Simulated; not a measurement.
# C2H6OS: harmonic frequencies at the relaxed geometry in Python

At which frequencies does C2H6OS vibrate? Wanted for C2H6OS: harmonic frequencies at the relaxed geometry.

Program: the Python package of the program. Level of theory: PBE/cc-pVDZ. These are calculated values, not measurements.

## (1) Starting point

Bond lengths: O1–C2 1.424 Å, C2–C3 1.525 Å, C3–S4 1.823 Å, O1–H5 0.976 Å, C2–H6 1.095 Å, C2–H7 1.095 Å, C3–H8 1.094 Å, C3–H9 1.094 Å, S4–H10 1.342 Å. Angles: O1–C2–C3 111.2°, O1–C2–H6 107.4°, O1–C2–H7 108.7°, C3–C2–H6 109.7°, C3–C2–H7 111.9°, H6–C2–H7 107.7°, C2–O1–H5 106.8°, C2–C3–S4 110.8°, C2–C3–H8 110.5°, C2–C3–H9 110.3°, S4–C3–H8 108.7°, S4–C3–H9 107.5°, H8–C3–H9 108.9°, C3–S4–H10 96.7°.

The script holds or builds the structure itself.

## (2) The script

The input, c2h6os.py:

```python
"""Vibrations and zero-point energy of C2H6OS."""

import dft
import numpy as np

c2h6os = (
    dft.Crystal.molecule()
    .atom("O", (-0.9311, -1.4773, 0.1256))
    .atom("C", (-0.1096, -0.4904, 0.7417))
    .atom("C", (-0.1738, 0.8329, -0.0144))
    .atom("S", (0.5286, 0.6559, -1.6877))
    .atom("H", (-0.7126, -1.4722, -0.8254))
    .atom("H", (-0.4764, -0.3506, 1.7634))
    .atom("H", (0.9141, -0.8747, 0.8054))
    .atom("H", (0.3834, 1.6075, 0.5201))
    .atom("H", (-1.2132, 1.1561, -0.1258))
    .atom("H", (1.7907, 0.4128, -1.3029))
)

base = (
    c2h6os.calculation()
    .basis(gaussian="cc-pVDZ")
    .functional("PBE")
)
symbols = [site.symbol for site in c2h6os.cartesian_sites]
start = np.array([site.position_ang for site in c2h6os.cartesian_sites], dtype=float)
def progress(event):
    if event["event"] == "relax_step":
        row = event["data"]
        print(f"step {row['step']:3d}  E = {row['lagrangian_ev']:.6f} eV  largest force component {row['allowed_force_max_ev_ang']:.4f} eV/A")


report = base.relax(force_tolerance=0.003, max_steps=100).session().plan().execute(on_event=progress).report
end = np.array(report["positions_ang"])

print("final positions (A) and the move of each atom")
for symbol, xyz, old in zip(symbols, end, start):
    print(f"{symbol:2s} {xyz[0]:10.5f} {xyz[1]:10.5f} {xyz[2]:10.5f}   {np.linalg.norm(xyz - old):7.4f}")

# same settings at the minimum
minimum = dft.Crystal.molecule()
for symbol, place in zip(symbols, end):
    minimum = minimum.atom(symbol, place.tolist())
vibrating = (
    minimum.calculation()
    .basis(gaussian="cc-pVDZ")
    .functional("PBE")
    .phonons(temperatures=(298.15, 498.15, 100))
)
vib = vibrating.run(threads=1, backend="cpu").report["vibrations"]
sums = vib["harmonic_sums"]
modes = [m["omega_inv_cm"] for m in sums["modes_at_gamma"] if m["rigid_motion"] == "no"]
for number, w in enumerate(modes, start=1):
    print(f"mode {number:2d} {w:9.1f} 1/cm {w / 8065.544 * 1000:8.2f} meV")
print("imaginary modes:", sum(w < 0 for w in modes), " zero-point energy:", round(sums["zero_point_energy_ev"], 4), "eV")
print("T (K)   F_vib (eV)   S_vib (meV/K)   C_vib (meV/K)")
for row in zip(sums["temperatures_k"], sums["vibrational_free_energy_ev"], vib["entropy_ev_per_k"], vib["heat_capacity_ev_per_k"]):
    print(f"{row[0]:6.1f} {row[1]:11.4f} {1000 * row[2]:13.4f} {1000 * row[3]:15.4f}")
```

## (3) The input behind the calls

The package turns the script's settings into the engine's input (first run):

```yaml
crystal:
  periodic: [false, false, false]
  atoms:
    - { symbol: O, position_ang: [-0.9311, -1.4773, 0.1256] }
    - { symbol: C, position_ang: [-0.1096, -0.4904, 0.7417] }
    - { symbol: C, position_ang: [-0.1738, 0.8329, -0.0144] }
    - { symbol: S, position_ang: [0.5286, 0.6559, -1.6877] }
    - { symbol: H, position_ang: [-0.7126, -1.4722, -0.8254] }
    - { symbol: H, position_ang: [-0.4764, -0.3506, 1.7634] }
    - { symbol: H, position_ang: [0.9141, -0.8747, 0.8054] }
    - { symbol: H, position_ang: [0.3834, 1.6075, 0.5201] }
    - { symbol: H, position_ang: [-1.2132, 1.1561, -0.1258] }
    - { symbol: H, position_ang: [1.7907, 0.4128, -1.3029] }
basis:
  gaussian:
    orbitals: cc-pVDZ
hamiltonian:
  xc: pbe
relax:
  f_tol: 0.003
  max_steps: 100
```

## (4) The run

Run with:

```sh
$ python c2h6os.py
```

What it wrote:

```text
step   1  E = -15044.297697 eV  largest force component 0.8589 eV/A
step   2  E = -15044.373707 eV  largest force component 0.3569 eV/A
step   3  E = -15044.383254 eV  largest force component 0.1210 eV/A
step   4  E = -15044.384942 eV  largest force component 0.0434 eV/A
step   5  E = -15044.385369 eV  largest force component 0.0134 eV/A
step   6  E = -15044.385399 eV  largest force component 0.0164 eV/A
step   7  E = -15044.385414 eV  largest force component 0.0031 eV/A
step   8  E = -15044.385415 eV  largest force component 0.0010 eV/A
final positions (A) and the move of each atom
O    -0.89667   -1.49689    0.08583    0.0561
C    -0.13849   -0.50968    0.75361    0.0367
C    -0.14799    0.83257    0.01743    0.0410
S     0.44810    0.66564   -1.72435    0.0890
H    -0.59413   -1.44477   -0.85057    0.1242
H    -0.59383   -0.37519    1.75904    0.1201
H     0.92568   -0.82450    0.91755    0.1234
H     0.44416    1.60756    0.54485    0.0656
H    -1.18797    1.20153   -0.09531    0.0603
H     1.74125    0.34373   -1.40809    0.1352
mode  1     162.6 1/cm    20.15 meV
mode  2     264.0 1/cm    32.73 meV
mode  3     273.3 1/cm    33.88 meV
mode  4     464.9 1/cm    57.64 meV
mode  5     509.4 1/cm    63.16 meV
mode  6     632.4 1/cm    78.41 meV
mode  7     767.5 1/cm    95.16 meV
mode  8     860.9 1/cm   106.74 meV
mode  9     909.3 1/cm   112.74 meV
mode 10    1047.3 1/cm   129.84 meV
mode 11    1077.9 1/cm   133.65 meV
mode 12    1158.3 1/cm   143.61 meV
mode 13    1172.7 1/cm   145.40 meV
mode 14    1245.5 1/cm   154.43 meV
mode 15    1323.8 1/cm   164.13 meV
mode 16    1370.6 1/cm   169.94 meV
mode 17    1392.8 1/cm   172.68 meV
mode 18    1428.3 1/cm   177.09 meV
mode 19    2582.9 1/cm   320.24 meV
mode 20    2860.2 1/cm   354.62 meV
mode 21    2984.5 1/cm   370.03 meV
mode 22    2997.4 1/cm   371.63 meV
mode 23    3057.0 1/cm   379.02 meV
mode 24    3519.4 1/cm   436.36 meV
imaginary modes: 0  zero-point energy: 2.1116 eV
T (K)   F_vib (eV)   S_vib (meV/K)   C_vib (meV/K)
 298.1      2.0711        0.3644          0.5352
 398.1      2.0255        0.5484          0.7440
 498.1      1.9613        0.7351          0.9230
```

Wall time 2.4 min (1 thread of Arm Neoverse V1, shared host); peak memory 0.2 GiB.

## (5) Inputs of later runs

The engine's inputs for the other runs:

Run 2, against run 1:

```diff
@@ -4,10 +4,10 @@
-    - { symbol: O, position_ang: [-0.9311, -1.4773, 0.1256] }
-    - { symbol: C, position_ang: [-0.1096, -0.4904, 0.7417] }
-    - { symbol: C, position_ang: [-0.1738, 0.8329, -0.0144] }
-    - { symbol: S, position_ang: [0.5286, 0.6559, -1.6877] }
-    - { symbol: H, position_ang: [-0.7126, -1.4722, -0.8254] }
-    - { symbol: H, position_ang: [-0.4764, -0.3506, 1.7634] }
-    - { symbol: H, position_ang: [0.9141, -0.8747, 0.8054] }
-    - { symbol: H, position_ang: [0.3834, 1.6075, 0.5201] }
-    - { symbol: H, position_ang: [-1.2132, 1.1561, -0.1258] }
-    - { symbol: H, position_ang: [1.7907, 0.4128, -1.3029] }
+    - { symbol: O, position_ang: [-0.8966748174344947, -1.4968922034152077, 0.08583477599706851] }
+    - { symbol: C, position_ang: [-0.13848818840215796, -0.5096774231396031, 0.7536059784895053] }
+    - { symbol: C, position_ang: [-0.14799238111694044, 0.8325743920991738, 0.01742620313294345] }
+    - { symbol: S, position_ang: [0.44809610229500163, 0.6656380533508341, -1.7243465540213616] }
+    - { symbol: H, position_ang: [-0.5941308347195392, -1.4447658624361062, -0.8505732185694123] }
+    - { symbol: H, position_ang: [-0.5938305089390107, -0.37519313372127067, 1.7590417231690048] }
+    - { symbol: H, position_ang: [0.9256773429029276, -0.8244969703518742, 0.9175484439098888] }
+    - { symbol: H, position_ang: [0.44416435422455347, 1.6075578096105105, 0.5448541736371063] }
+    - { symbol: H, position_ang: [-1.187967302116039, 1.2015302207459133, -0.09530632305299251] }
+    - { symbol: H, position_ang: [1.7412462333056988, 0.3437251172576296, -1.4080852026917505] }
@@ -19,3 +19,5 @@
-relax:
-  f_tol: 0.003
-  max_steps: 100
+phonons:
+  temperatures:
+    t_min: 298.15
+    t_max: 498.15
+    t_step: 100.0
```

## (6) The runs side by side

The 2 runs, in the order started:

```csv
run,kind of run,energy from run 1 (eV),SCF cycles in all,CPU time (s)
1,relaxation,0.0000,83,29
2,phonons,0.0000,379,110
```

## (7) Path of the relaxation of run 1

The steps of the relaxation:

| step | E - E(step 1) (eV) | largest force component (eV/Å) |
| --- | --- | --- |
| 1 | 0.0000 | 0.8589 |
| 2 | -0.0760 | 0.3569 |
| 3 | -0.0856 | 0.1210 |
| 4 | -0.0872 | 0.0434 |
| 5 | -0.0877 | 0.0134 |
| 6 | -0.0877 | 0.0164 |
| 7 | -0.0877 | 0.0031 |
| 8 | -0.0877 | 0.0010 |

Step 1 is the start.

Before: Bond lengths: O1–C2 1.424 Å, C2–C3 1.525 Å, C3–S4 1.823 Å, O1–H5 0.976 Å, C2–H6 1.095 Å, C2–H7 1.095 Å, C3–H8 1.094 Å, C3–H9 1.094 Å, S4–H10 1.342 Å. Angles: O1–C2–C3 111.2°, O1–C2–H6 107.4°, O1–C2–H7 108.7°, C3–C2–H6 109.7°, C3–C2–H7 111.9°, H6–C2–H7 107.7°, C2–O1–H5 106.8°, C2–C3–S4 110.8°, C2–C3–H8 110.5°, C2–C3–H9 110.3°, S4–C3–H8 108.7°, S4–C3–H9 107.5°, H8–C3–H9 108.9°, C3–S4–H10 96.7°.

After: Bond lengths: O1–C2 1.413 Å, C2–C3 1.531 Å, C3–S4 1.849 Å, O1–H5 0.985 Å, C2–H6 1.112 Å, C2–H7 1.122 Å, C3–H8 1.109 Å, C3–H9 1.109 Å, S4–H10 1.370 Å. Angles: O1–C2–C3 112.5°, O1–C2–H6 107.0°, O1–C2–H7 112.5°, C3–C2–H6 109.0°, C3–C2–H7 108.8°, H6–C2–H7 106.9°, C2–O1–H5 104.3°, C2–C3–S4 111.8°, C2–C3–H8 112.4°, C2–C3–H9 110.3°, S4–C3–H8 109.8°, S4–C3–H9 103.7°, H8–C3–H9 108.5°, C3–S4–H10 96.2°.

## (8) Vibrations

Frequencies (cm⁻¹; negative: imaginary): 163, 264, 273, 465, 509, 632, 767, 861, 909, 1047, 1078, 1158, 1173, 1246, 1324, 1371, 1393, 1428, 2583, 2860, 2984, 2997, 3057, 3519.

## (9) Results

```
                             quantity        value
                        runs compared            2
     moves of the relaxation of run 1            7
               energy gained in run 1     0.088 eV
last largest force component of run 1  0.0010 eV/Å
                    highest frequency    3519 cm⁻¹
                      imaginary modes            0
                    zero-point energy     2.112 eV
```

What this shows: Run 1: The relaxation took 7 moves; the largest shift is 0.135 Å, of atom 10 (H). All frequencies are real, so the geometry is a minimum. The values are harmonic; measured fundamentals also hold anharmonic shifts, mostly downward for stretches. What to keep in mind:
- The frequencies are harmonic and unscaled, in a modest basis.
- The result belongs to the one conformer reached from this start, and soft torsions count as harmonic oscillators.
